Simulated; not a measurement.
Reactions of `C#COC(C)O`.

Gas-phase electronic energies from the program, PBE0-D4/def2-TZVP geometries. CCSD(T)/CBS adds triple-zeta CCSD(T) − MP2 to the extrapolated MP2 energy (def2 sets, frozen cores). This one scheme is used for every species, atoms too. Double bonds are as drawn, so ΔE can hold a change between cis and trans. DFT in def2-TZVPP. B3LYP here is the variant with VWN-RPA as its local correlation; programs differ in this. Open shells (•) are unrestricted, without spin–orbit coupling. Spin–orbit coupling would lower the free atoms: a little for C, O. Each species was taken in one conformer, which may not be the lowest.

| reaction | MP2/CBS(def2) (kJ/mol) | B3LYP-D4 (kJ/mol) | PBE0-D4 (kJ/mol) | CCSD(T)/CBS(def2) (kJ/mol) |
| --- | --- | --- | --- | --- |
| `C#COC(C)O` → `CC(=O)/C=C\O` | -215 | -234 | -240 | -215 |
| `C#COC(C)O` + H₂ → `CCO` + `C#CO` | -43 | -43 | -47 | -46 |
| `C#COC(C)O` + `CNCN` → `C#CN(C)CN` + `CC(O)O` | -65 | -55 | -57 | -58 |
| `C#COC(C)O` + H–F → `C#COC(C)F` + H₂O | 13 | 5 | 7 | 9 |
| `C#COC(C)O` + `NC=O` → `CC(O)NC=O` + `C#CO` | 6 | 12 | 8 | 6 |
| `C#COC(C)O` + H₂ → `C#COCC` + H₂O | -70 | -62 | -64 | -68 |
| `C#COC(C)O` → 4 C• + 6 H• + 2 O• | 5106 | 4970 | 5007 | 4970 |
| `C#COC(C)O` + `N=CO` → `C#C/N=C/O` + `CC(O)O` | -49 | -47 | -49 | -44 |

Largest T1 diagnostic: 0.017, for `CC(=O)/C=C\O`.

Wall-clock times of runs on species here (2 to 14 atoms): PBE0-D4/def2-TZVPP single point (16 runs), 0.05 to 3.7 s each; CCSD(T)/def2-TZVPP single point (16 runs), 0.1 s to 16 min each. They ran on 2 to 4 threads of various AMD EPYC, Arm Neoverse and Intel Xeon processors (where recorded). Some hosts were shared, so the times are rough. The program was a development build.
